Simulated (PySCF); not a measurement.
Method used: core-valence-separated Tamm–Dancoff BHandHLYP/aug-pcX-1 (pcseg-1 on H) in PySCF, non-relativistic, gas phase, PBE0-D3(BJ)/def2-SVP geometry. The energies are unshifted.

Main lines of an unknown, eV (oscillator strength): C K: 283.6 (0.047), 283.8 (0.065), 284.4 (0.062), 284.5 (0.063), 285.8 (0.016); O K: 532.9 (0.032), 536.2 (0.006), 536.3 (0.005), 536.6 (0.003), 537.0 (0.011). Listed: the first five lines at most of each edge with a tenth or more of its strongest line's intensity; roots within 0.03 eV on the same or equivalent atoms are summed. Only the lowest roots were sought, and the top ones are left out.

Question: Which candidate gives them?
A. `CC1=COC=C1`
B. `C=C/C=C/C=O`
C. `O=C1C=CCC1`
D. `C1=CCC=CO1`

Answer: A. 

- `Cc1ccoc1`: C K: 283.6 (0.047), 283.8 (0.065), 284.4 (0.062), 284.5 (0.063), 285.8 (0.016); O K: 532.9 (0.032), 536.2 (0.006), 536.3 (0.005), 536.6 (0.003), 537.0 (0.011). First C line listed at 283.6 eV, hole on the aromatic CH carbon (1s→π*); first O line listed at 532.9 eV, hole on the furan-type oxygen.
- `C1=COC=CC1`: C K: 283.1 (0.113), 284.4 (0.134), 285.6 (0.031), 286.5 (0.029), 287.2 (0.046); O K: 534.4 (0.025), 535.5 (0.012). First C line listed at 283.1 eV, hole on the alkene CH carbon; first O line listed at 534.4 eV, hole on the cyclic ether oxygen.
- `C=C/C=C/C=O`: C K: 282.0 (0.058), 282.2 (0.045), 282.2 (0.054), 282.6 (0.051), 283.2 (0.071); O K: 528.1 (0.048). First C line listed at 282.0 eV, hole on the terminal =CH2 carbon (1s→π*); first O line listed at 528.1 eV, hole on the aldehyde oxygen (1s→π*).
- `O=C1C=CCC1`: C K: 282.2 (0.066), 282.5 (0.045), 283.5 (0.075), 285.8 (0.019), 285.8 (0.014); O K: 528.5 (0.046). First C line listed at 282.2 eV, hole on the alkene CH carbon (1s→π*); first O line listed at 528.5 eV, hole on the ketone oxygen (1s→π*).

One conformer each; other structures than these candidates weren't tested.

Timing: 4 timed runs behind this (inputs of 12 atoms) took 16 to 49 s of wall time each, on one thread of Arm Neoverse V1 (where recorded). Some hosts were shared, so the times are rough.
